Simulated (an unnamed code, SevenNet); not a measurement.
Elastic constant C44 (GPa) of 20 transition metals, computed with the machine-learned potential SevenNet-l3i5 (trained on PBE and PBE+U data) and with PBE (plane waves, PAW; the unnamed code). The set holds measured phases with no doubt noted on the run or the magnetic state but for the caveats below. 5 more of the class have both values but aren't in it, for one of these reasons: built or high-temperature cells, doubts on the run or the magnetic state, unlike cells, values of zero, layered or molecular crystals. Solids without a value at one level (not run, failed, or a magnetic order lost), or held back for tests, aren't counted.

All rows, in order of the shift (worked out from unrounded values):

| solid | SevenNet-l3i5 | PBE | shift (%) |
|---|---|---|---|
| fcc Pd | 80.6 | 60.7 | -25 |
| hcp Sc | 37.9 | 29.6 | -22 |
| fcc Pt | 77.4 | 61.7 | -20 |
| hcp Zr | 25.5 | 26.6 | +4.0 |
| bcc Fe | 99.7 | 106 | +6.8 |
| fcc Ni | 124 | 133 | +7.6 |
| fcc Rh | 147 | 185 | +25 |
| fcc Cu | 63.0 | 80.6 | +28 |
| fcc Ag | 29.5 | 42.2 | +43 |
| fcc Ir | 162 | 256 | +57 |
| hcp Y | 15.2 | 25.4 | +67 |
| hcp Hf | 30.5 | 53.8 | +77 |
| hcp Ti | 24.0 | 44.3 | +84 |
| hcp Co | 52.5 | 98.3 | +87 |
| hcp Ru | 89.8 | 188 | +109 |
| hcp Os | 105 | 258 | +144 |
| hcp Tc | 52.5 | 137 | +161 |
| double-hcp La | 5.43 | 14.8 | +173 |
| hcp Re | 52.0 | 161 | +209 |
| fcc Au | 8.58 | 30.3 | +252 |

The shift from SevenNet-l3i5 to PBE has a median of +62 %, and eight in ten lie between -21 % and +177 %; PBE is the larger in 17 of 20. Each level is at its own cell, so the shift holds the change of volume too.

The unnamed code's runs of these crystals have no spin polarisation, but for bcc Fe, hcp Co, fcc Ni.

Density-functional runs with spin start from parallel moments for bcc Fe, parallel moments for hcp Co, parallel moments for fcc Ni.

Spin–orbit coupling is left out, also for the solids with elements from indium on (fcc Pt, hcp Os, double-hcp La, fcc Ir, hcp Re, hcp Hf, fcc Au); its size isn't shown.

Each level is taken at its own relaxed cell. The unnamed code's density-functional and Hartree–Fock values are scalar-relativistic unless marked +SOC, with PAW data made under PBE.
